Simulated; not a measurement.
We consider chalcopyrite AgAlS₂, described by PBE-D3(BJ) (PAW).

Settings: plane-wave cutoff 520 eV, 8×8×8 k mesh, Fermi–Dirac smearing 0.01 eV, no spin polarisation, scalar-relativistic PAW data made under PBE.

Energies at three volumes about the minimum:

```tsv
V (Å³/atom)	E − E_lowest (meV/atom)
20.410	1.92
20.827	0.00
21.243	1.78
```

Problem. Fit a parabola by hand: where is the minimum, and what is the bulk modulus?

Solution. Slopes: (0.00 − 1.92)/(20.827 − 20.410) = -4.604 and (1.78 − 0.00)/(21.243 − 20.827) = 4.279 meV/Å³. Curvature E″ = 2 × (4.279 − (-4.604))/(21.243 − 20.410) = 21.328 meV/Å⁶. From the middle of the first interval, the slope vanishes at V0 = 20.6185 − (-4.604)/21.328 = 20.834 Å³/atom. B = V0 E″ = 20.834 × 21.328 meV/Å³ × 0.1602 GPa per meV/Å³ = 71.2 GPa. The full Birch–Murnaghan fit to all volumes gives V0 = 20.827 Å³/atom and B0 = 71.0 GPa.

Shape and atoms are relaxed at each volume.

Note: the bulk modulus comes from volumes at which shape and atoms were relaxed.
